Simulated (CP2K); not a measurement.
# CH3O (hydroxymethyl radical) at UPBE/def2-TZVPP

Aim: the vertical ionisation energy of CH3O (hydroxymethyl radical) at UPBE/def2-TZVPP, from 2 runs. 

The calculation is run with CP2K 2026.2.

1 further run of the same task is left out (set aside as unsound or not needed).

## (1) The system as given

The species is CH3O (5 atoms), meant as a doublet with charge 0. As SMILES, `[CH2]O`. The shape is that of a PBE0-D4/def2-TZVP optimisation. This is one conformer, not always the lowest.

Bond lengths: C1–O2 1.357 Å, C1–H3 1.080 Å, C1–H4 1.084 Å, O2–H5 0.960 Å. Angles: C1–O2–H5 109.6°, O2–C1–H3 113.9°, O2–C1–H4 119.2°, H3–C1–H4 121.2°.

## (2) The energy at UPBE/def2-TZVPP

Contents of run.inp:

```
&GLOBAL
  PROJECT_NAME run
  RUN_TYPE ENERGY
  PRINT_LEVEL MEDIUM
&END GLOBAL
&FORCE_EVAL
  METHOD Quickstep
  &DFT
    BASIS_SET_FILE_NAME ./def2_tzvpp.basis
    POTENTIAL_FILE_NAME POTENTIAL
    CHARGE 0
    MULTIPLICITY 2
    UKS T
    &QS
      METHOD GAPW
      EPS_DEFAULT 1.0E-10
    &END QS
    ! plane-wave cutoff in Ry
    &MGRID
      CUTOFF 280
      REL_CUTOFF 50
      NGRIDS 4
    &END MGRID
    ! cluster boundary conditions
    &POISSON
      PERIODIC NONE
      POISSON_SOLVER MULTIPOLE
    &END POISSON
    ! SCF settings
    &SCF
      SCF_GUESS ATOMIC
      EPS_SCF 1.0E-06
      MAX_SCF 30
      &OT ON
        MINIMIZER DIIS
        PRECONDITIONER FULL_ALL
      &END OT
      &OUTER_SCF
        EPS_SCF 1.0E-06
        MAX_SCF 5
      &END OUTER_SCF
    &END SCF
    &XC
      &XC_FUNCTIONAL
        &GGA_X_PBE
        &END GGA_X_PBE
        &GGA_C_PBE
        &END GGA_C_PBE
      &END XC_FUNCTIONAL
    &END XC
    &PRINT
      &MOMENTS
        PERIODIC F
        REFERENCE COM
        MAX_MOMENT 1
      &END MOMENTS
      &MO_CUBES
        NLUMO 3
        NHOMO -1
        WRITE_CUBE F
      &END MO_CUBES
      &LOWDIN ON
      &END LOWDIN
      &HIRSHFELD OFF
      &END HIRSHFELD
    &END PRINT
  &END DFT
  &SUBSYS
    &CELL
      ABC [angstrom] 9.6 9.1 7.5
      PERIODIC NONE
    &END CELL
    &COORD
      UNIT bohr
      C     -0.6183184    -0.5926181     0.0381725
      O      0.5090922     1.7020763     0.2271451
      H     -2.5987514    -0.5036120    -0.4463533
      H      0.5183519    -2.2291209    -0.4346370
      H      2.2837340     1.4840019     0.5374381
    &END COORD
    &TOPOLOGY
      &CENTER_COORDINATES
      &END CENTER_COORDINATES
    &END TOPOLOGY
    &KIND C
      BASIS_SET def2-TZVPP
      POTENTIAL ALL
      LEBEDEV_GRID 194
      RADIAL_GRID 100
    &END KIND
    &KIND O
      BASIS_SET def2-TZVPP
      POTENTIAL ALL
      LEBEDEV_GRID 194
      RADIAL_GRID 100
    &END KIND
    &KIND H
      BASIS_SET def2-TZVPP
      POTENTIAL ALL
      LEBEDEV_GRID 194
      RADIAL_GRID 100
    &END KIND
  &END SUBSYS
&END FORCE_EVAL
```

Started as:

```console
OMP_NUM_THREADS=1 cp2k.psmp -i run.inp > run.out 2>&1
```

The program printed:

```text
CP2K| version string:                                       CP2K version 2026.2
[...]
 GLOBAL| Method name                                                        CP2K
[...]
 GLOBAL| Run type                                                         ENERGY
[...]
 DFT| Spin unrestricted (spin-polarized) Kohn-Sham calculation               UKS
 DFT| Multiplicity                                                             2
[...]
 DFT| Charge                                                                   0
[...]
 FUNCTIONAL| GGA_X_PBE:
[...]
 FUNCTIONAL| GGA_C_PBE:
[...]
 QS| Method:                                                                GAPW
[...]
 QS| Density cutoff [a.u.]:                                                140.0
[...]
 QS| Relative density cutoff [a.u.]:                                        25.0
[...]
                             - Atoms:                                          5
[...]
                             - Spherical basis functions:                    104
[...]
 Number of electrons:                                                          9
[...]
     1 OT DIIS     0.15E+00    1.1     0.10576556      -109.8217137524 -1.10E+02
[...]
     7 OT DIIS     0.15E+00    1.2     0.00000026      -114.9754160800 -7.57E-10
  *** SCF run converged in     7 steps ***
[...]
  Overlap energy of the core charge distribution:               0.00000226124281
  Self energy of the core charge distribution:               -106.25428872352792
  Core Hamiltonian energy:                                    -12.14487418159599
  Hartree energy:                                              31.41136511620951
  Exchange-correlation energy:                                 -5.81033953231363
[...]
                     Mulliken Population Analysis
 #  Atom  Element  Kind  Atomic population (alpha,beta) Net charge  Spin moment
       1     C        1         3.540275     2.617245    -0.157519     0.923030
       2     O        2         4.194741     4.041173    -0.235914     0.153568
       3     H        3         0.432731     0.469926     0.097343    -0.037196
       4     H        3         0.438694     0.474999     0.086307    -0.036305
       5     H        3         0.393559     0.396657     0.209783    -0.003098
 # Total charge and spin        9.000000     8.000000     0.000000     1.000000
[...]
  Dipole moment [Debye]
    X=  0.1339431E+01 Y= -0.5638503E+00 Z= -0.1821696E+00  Total=      1.4646462
[...]
 WARNING : did not converge in ot_eigensolver
 number of iterations          299  exceeded maximum
 current gradient / target gradient   1.0686486435386433E-003  /    1.0000000000000001E-005
[...]
 WARNING : did not converge in ot_eigensolver
 number of iterations          299  exceeded maximum
 current gradient / target gradient   8.8851518207498095E-004  /    1.0000000000000001E-005
[...]
 HOMO - LUMO gap [eV] :    6.452398
 ENERGY| Total FORCE_EVAL ( QS ) energy [hartree]           -114.975416080005061
[...]
```

Wall time 46 s (1 thread of Arm Neoverse V2, shared host); peak memory 0.5 GiB.

## (3) The singlet cation

run.inp, as its differences from that of step 2:

```diff
@@ -1,6 +1 @@
-&GLOBAL
-  PROJECT_NAME run
-  RUN_TYPE ENERGY
-  PRINT_LEVEL MEDIUM
-&END GLOBAL
 &FORCE_EVAL
@@ -10,5 +5,3 @@
     POTENTIAL_FILE_NAME POTENTIAL
-    CHARGE 0
-    MULTIPLICITY 2
-    UKS T
+    CHARGE 1
     &QS
@@ -17,3 +10,2 @@
     &END QS
-    ! plane-wave cutoff in Ry
     &MGRID
@@ -23,3 +15,2 @@
     &END MGRID
-    ! cluster boundary conditions
     &POISSON
@@ -28,3 +19,2 @@
     &END POISSON
-    ! SCF settings
     &SCF
@@ -32,4 +22,4 @@
       EPS_SCF 1.0E-06
-      MAX_SCF 30
-      &OT ON
+      MAX_SCF 50
+      &OT
         MINIMIZER DIIS
@@ -39,3 +29,3 @@
         EPS_SCF 1.0E-06
-        MAX_SCF 5
+        MAX_SCF 10
       &END OUTER_SCF
@@ -57,3 +47,3 @@
       &MO_CUBES
-        NLUMO 3
+        NLUMO 5
         NHOMO -1
@@ -65,2 +55,6 @@
       &END HIRSHFELD
+      &MO_MOLDEN ON
+        NDIGITS 8
+        NLUMO 5
+      &END MO_MOLDEN
     &END PRINT
@@ -69,3 +63,3 @@
     &CELL
-      ABC [angstrom] 9.6 9.1 7.5
+      ABC 9.6 9.1 7.5
       PERIODIC NONE
@@ -104 +98,7 @@
 &END FORCE_EVAL
+
+&GLOBAL
+  PROJECT run
+  RUN_TYPE ENERGY
+  PRINT_LEVEL MEDIUM
+&END GLOBAL
```

Started as:

```console
OMP_NUM_THREADS=1 cp2k.psmp -i run.inp > run.out 2>&1
```

The program printed, shortened:

```text
CP2K| version string:                                       CP2K version 2026.2
[...]
 GLOBAL| Method name                                                        CP2K
[...]
 GLOBAL| Run type                                                         ENERGY
[...]
 DFT| Spin restricted Kohn-Sham (RKS) calculation                            RKS
 DFT| Multiplicity                                                             1
[...]
 DFT| Charge                                                                   1
[...]
 FUNCTIONAL| GGA_X_PBE:
[...]
 FUNCTIONAL| GGA_C_PBE:
[...]
 QS| Method:                                                                GAPW
[...]
 QS| Density cutoff [a.u.]:                                                140.0
[...]
 QS| Relative density cutoff [a.u.]:                                        25.0
[...]
                             - Atoms:                                          5
[...]
                             - Spherical basis functions:                    104
[...]
 Number of electrons:                                                         16
[...]
     1 OT DIIS     0.15E+00    0.6     0.22960666      -109.3003486985 -1.09E+02
[...]
    40 OT DIIS     0.15E+00    0.6     0.00000079      -114.6826112225 -5.77E-10
  *** SCF run converged in    40 steps ***
[...]
  Overlap energy of the core charge distribution:               0.00000226124281
  Self energy of the core charge distribution:               -106.25428872352792
  Core Hamiltonian energy:                                    -12.71178505057488
  Hartree energy:                                              32.03839322042469
  Exchange-correlation energy:                                 -5.47948247706243
[...]
 WARNING : did not converge in ot_eigensolver
 number of iterations          299  exceeded maximum
 current gradient / target gradient   7.6362661133164481E-004  /    1.0000000000000001E-005
[...]
                     Mulliken Population Analysis
 #  Atom  Element  Kind  Atomic population                           Net charge
       1     C        1          5.736213                              0.263787
[...]
  Dipole moment [Debye]
    X=  0.6101595E+00 Y= -0.2416751E+01 Z= -0.1484640E+00  Total=      2.4970025
[...]
 HOMO - LUMO gap [eV] :    4.997499
 ENERGY| Total FORCE_EVAL ( QS ) energy [hartree]           -114.682611222534419
[...]
```

Run time: 27 s. Hardware: 1 thread of Arm Neoverse V2, shared host; peak memory 0.42 GiB.

## (4) Results

Level: UPBE/def2-TZVPP.

```
                                          quantity          value
                        doublet CH3O: total energy  -114.97542 Eh
                       doublet CH3O: dipole moment         1.46 D
  doublet CH3O: HOMO energy (highest over α and β)       -3.66 eV
   doublet CH3O: LUMO energy (lowest over α and β)       -1.74 eV
                                doublet CH3O: ⟨S²⟩          0.753
                      singlet cation: total energy  -114.68261 Eh
                       singlet cation: HOMO energy      -17.26 eV
                       singlet cation: LUMO energy      -12.26 eV
                     singlet cation: HOMO–LUMO gap        5.00 eV
vertical ionisation energy (to the singlet cation)       7.968 eV
```

Removing an electron at fixed nuclei costs 7.97 eV (769 kJ/mol). 
